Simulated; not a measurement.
**What each rung costs, and what it gives**

The pair of N2 (SMILES N#N, atoms 1–2) and OCS (SMILES O=C=S, atoms 3–5), both closed shells, in one local arrangement (a lower one may exist), relaxed at PBE0-D4/def2-TZVP:

| atom | x (Å) | y (Å) | z (Å) |
| --- | --- | --- | --- |
| N1 | -0.5324 | -0.1309 | -2.0939 |
| N2 | 0.5254 | 0.0897 | -2.2343 |
| O3 | 1.1029 | 0.6332 | 1.1931 |
| C4 | 0.1180 | 0.0789 | 1.4187 |
| S5 | -1.2139 | -0.6708 | 1.7164 |

Interaction energies are counterpoise-corrected; the time is that of the whole pair.

Basis: as named in each row; cores frozen in the correlated methods. B3LYP uses VWN-RPA correlation. Extrapolation: Hartree–Fock as exp(−7.88 √X), correlation as X^−2.97.

Times are rough, for one single point on 4 threads of a shared host (Arm Neoverse V1).

The estimate by CCSD(T) at an estimated basis limit (MP2 extrapolated from triple and quadruple zeta, plus CCSD(T) − MP2 in triple zeta) is -2.2 kJ/mol.

```csv
method,basis,time (s),interaction energy (kJ/mol),method less estimate
HF,STO-3G,under 1,1.9,4.1
PBE-D4,STO-3G,under 1,-2.4,-0.2
SPW92,def2-SVP,under 1,-2.2,0.0
PBE-D4,def2-SVP,under 1,-2.6,-0.4
B3LYP-D4,6-31G,under 1,-1.6,0.6
PBE0-D4,def2-SVP,under 1,-2.2,-0.1
CCSD(T),def2-SVP,1,0.4,2.6
PBE-D4,def2-TZVPPD,1,-3.2,-1.0
revPBE-D4,def2-TZVPPD,2,-2.8,-0.6
BLYP-D4,def2-TZVPPD,2,-2.1,0.1
PBE0-D4,def2-TZVPPD,2,-2.7,-0.5
wB97M-V,def2-SVP,2,-1.7,0.5
HSE06-D4,def2-TZVPPD,2,-2.7,-0.5
B3LYP-D4,def2-TZVPPD,2,-2.4,-0.2
r2SCAN-D4,def2-TZVPPD,3,-2.2,-0.1
B2PLYP,def2-TZVPPD,4,0.2,2.3
B97M-V,def2-TZVPPD,5,-2.0,0.2
wB97X-V,def2-TZVPPD,5,-2.3,-0.2
wB97M-V,def2-TZVPPD,6,-2.1,0.1
MP2,def2-QZVPPD,8,-2.8,-0.6
CCSD(T),def2-TZVPPD,53,-1.7,0.5
```

T1 diagnostic: at most 0.021.
